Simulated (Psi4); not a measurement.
**C2H4F2 (1,2-difluoroethane) at SCAN/6-311+G(d,p) (density fitting with cc-pvdz-jkfit, sweep point 2)**

Aim: the vertical ionisation energy of C2H4F2 (1,2-difluoroethane) at SCAN/6-311+G** (density fitting with cc-pvdz-jkfit, sweep point 2), from 2 runs. 

The calculation is run with Psi4 1.11.

4 further runs of the same task are left out: 4 that didn't finish.

## (1) The system as given

C2H4F2: 8 atoms, total charge 0, spin state singlet. As SMILES, `FCCF`. The shape is that of a PBE0-D4/def2-TZVP optimisation. This is one conformer, not always the lowest.

Bond lengths: F1–C2 1.378 Å, C2–C3 1.498 Å, C3–F4 1.378 Å, C2–H5 1.094 Å, C2–H6 1.095 Å, C3–H7 1.095 Å, C3–H8 1.094 Å. Some angles: F1–C2–C3 110.9°, C2–C3–F4 110.9°, F1–C2–H5 108.2°, F1–C2–H6 108.3°, C3–C2–H5 110.5°, C3–C2–H6 109.4°, C2–C3–H7 109.4°, C2–C3–H8 110.5°, F4–C3–H7 108.3°, F4–C3–H8 108.2°.

## (2) A single-point energy at SCAN/6-311+G(d,p) (density fitting with cc-pvdz-jkfit, sweep point 2)

input.in reads:

```
memory 1600 mb

molecule mol {
  F     -2.48001987     1.46561489     1.65163953
  C     -0.21873580     1.35315729     0.36509509
  C      0.41177132    -1.31540056    -0.33519962
  F     -1.16809641    -2.17938335    -2.21636529
  H     -0.38017510     2.52815120    -1.32815621
  H      1.26658894     2.11263822     1.59088484
  H      2.36007896    -1.40306496    -1.02948500
  H      0.20860687    -2.56173163     1.30160556
  units bohr
  symmetry c1
}

set basis 6-311+G**
set puream true
set scf_type df
set dft_radial_points 99
set dft_spherical_points 590
set df_basis_scf cc-pvdz-jkfit

e = energy('scan')
```

Started as:

```bash
$ psi4 -n 1 input.in input.out
```

input.out, cut to the lines that bear on the results:

```text
[...]
  Running in c1 symmetry.
[...]
  Nuclear repulsion =  128.134632075241342
[...]
  Multiplicity = 1
[...]
  Nalpha       = 17
  Nbeta        = 17
[...]
    Number of basis functions: 112
[...]
   @DF-RKS iter   1:  -278.06870762451149   -2.72001e-01   6.02389e-03 DIIS/ADIIS
[...]
   @DF-RKS iter   8:  -278.28812632167808   -3.11410e-08   2.66884e-07 DIIS
[...]
    Orbital Energies [Eh]
    ---------------------
    Doubly Occupied:
       1A    -24.477684     2A    -24.477683     3A    -10.123517
       4A    -10.123350     5A     -1.175166     6A     -1.164606
       7A     -0.746335     8A     -0.613386     9A     -0.497360
      10A     -0.497245    11A     -0.470263    12A     -0.440400
      13A     -0.432552    14A     -0.364856    15A     -0.321499
      16A     -0.321154    17A     -0.304770
[...]
  @DF-RKS Final Energy:  -278.28812632167808
   => Energetics <=
    Nuclear Repulsion Energy =            128.1346320752413419
    One-Electron Energy =                -638.2054099333350905
    Two-Electron Energy =                 265.0052252367961501
    DFT Exchange-Correlation Energy =     -33.2225737003805008
    Empirical Dispersion Energy =           0.0000000000000000
    VV10 Nonlocal Energy =                  0.0000000000000000
    Total Energy =                       -278.2881263216780781
[...]
 Multipole Moments:
 ------------------------------------------------------------------------------------
     Multipole            Electronic (a.u.)      Nuclear  (a.u.)        Total (a.u.)
 ------------------------------------------------------------------------------------
 L = 1.  Multiply by 2.5417464519 to convert [e a0] to [Debye]
 Dipole X            :         -3.3906821            4.4835203            1.0928382
 Dipole Y            :         -0.6634005            0.8772153            0.2138148
 Dipole Z            :         -0.5248710            0.6940443            0.1691733
 Magnitude           :                                                    1.1263355
[...]
```

Run time: 30 s. Hardware: 1 thread of Intel Xeon Platinum 8488C (Sapphire Rapids), shared host; peak memory 1.3 GiB.

## (3) The doublet cation

job.inp reads:

```
memory 1600 mb

molecule molecule1 {
  1 2
  F     -2.48001987     1.46561489     1.65163953
  C     -0.21873580     1.35315729     0.36509509
  C      0.41177132    -1.31540056    -0.33519962
  F     -1.16809641    -2.17938335    -2.21636529
  H     -0.38017510     2.52815120    -1.32815621
  H      1.26658894     2.11263822     1.59088484
  H      2.36007896    -1.40306496    -1.02948500
  H      0.20860687    -2.56173163     1.30160556
  units au
  symmetry c1
}

set reference uks
set puream true
set scf_type df
set dft_radial_points 99
set dft_spherical_points 590
set df_basis_scf cc-pvdz-jkfit
set maxiter 100

energy("scan/6-311+G**")
print_variables()
```

Started as:

```bash
$ psi4 job.inp job.out -n 1
```

job.out, cut to the lines that bear on the results:

```text
[...]
  Running in c1 symmetry.
[...]
  Nuclear repulsion =  128.134632075241342
[...]
  Multiplicity = 2
[...]
  Nalpha       = 17
  Nbeta        = 16
[...]
    Number of basis functions: 112
[...]
   @DF-UKS iter   1:  -277.69530769496805    1.01399e-01   5.00170e-03 ADIIS/DIIS
[...]
   @DF-UKS iter  11:  -277.85065017461864   -1.72592e-07   5.99291e-07 DIIS
[...]
   @S^2 Observed:                7.522443589E-01
[...]
    Orbital Energies [Eh]
    ---------------------
    Alpha Occupied:
       1A    -24.804219     2A    -24.804217     3A    -10.422978
       4A    -10.422807     5A     -1.485200     6A     -1.474838
       7A     -1.047237     8A     -0.897418     9A     -0.787879
      10A     -0.784122    11A     -0.776537    12A     -0.727091
      13A     -0.720306    14A     -0.683293    15A     -0.620695
      16A     -0.609086    17A     -0.603231
    Alpha Virtual:
      18A     -0.220513    19A     -0.189816    20A     -0.167281
      21A     -0.130402    22A     -0.113117    23A     -0.109042
      24A     -0.094347    25A     -0.062627    26A     -0.036084
[...]
  @DF-UKS Final Energy:  -277.85065017461864
   => Energetics <=
    Nuclear Repulsion Energy =            128.1346320752413419
    One-Electron Energy =                -628.2194642498093344
    Two-Electron Energy =                 255.0399940867889086
    DFT Exchange-Correlation Energy =     -32.8058120868396017
    Empirical Dispersion Energy =           0.0000000000000000
    VV10 Nonlocal Energy =                  0.0000000000000000
    Total Energy =                       -277.8506501746186359
[...]
 Multipole Moments:
 ------------------------------------------------------------------------------------
     Multipole            Electronic (a.u.)      Nuclear  (a.u.)        Total (a.u.)
 ------------------------------------------------------------------------------------
 L = 1.  Multiply by 2.5417464519 to convert [e a0] to [Debye]
 Dipole X            :         -2.9383751            4.4835203            1.5451451
 Dipole Y            :         -0.5749013            0.8772153            0.3023140
 Dipole Z            :         -0.4548599            0.6940443            0.2391845
 Magnitude           :                                                    1.5925063
[...]
```

Run time: 56 s. Hardware: 1 thread of Intel Xeon Platinum 8488C (Sapphire Rapids), shared host; peak memory 1.3 GiB.

## (4) Results

Level: SCAN/6-311+G** (density fitting with cc-pvdz-jkfit, sweep point 2).

```
                                          quantity          value
                      singlet C2H4F2: total energy  -278.28813 Eh
                     singlet C2H4F2: dipole moment         2.86 D
                       singlet C2H4F2: HOMO energy       -8.29 eV
                       singlet C2H4F2: LUMO energy        0.50 eV
                     singlet C2H4F2: HOMO–LUMO gap        8.79 eV
                      doublet cation: total energy  -277.85065 Eh
doublet cation: HOMO energy (highest over α and β)      -16.17 eV
 doublet cation: LUMO energy (lowest over α and β)      -15.52 eV
                              doublet cation: ⟨S²⟩          0.752
vertical ionisation energy (to the doublet cation)      11.904 eV
```

Removing an electron at fixed nuclei costs 11.90 eV (275 kcal/mol). The negative HOMO energy of the first species, 8.29 eV, lies 3.61 eV below that difference.
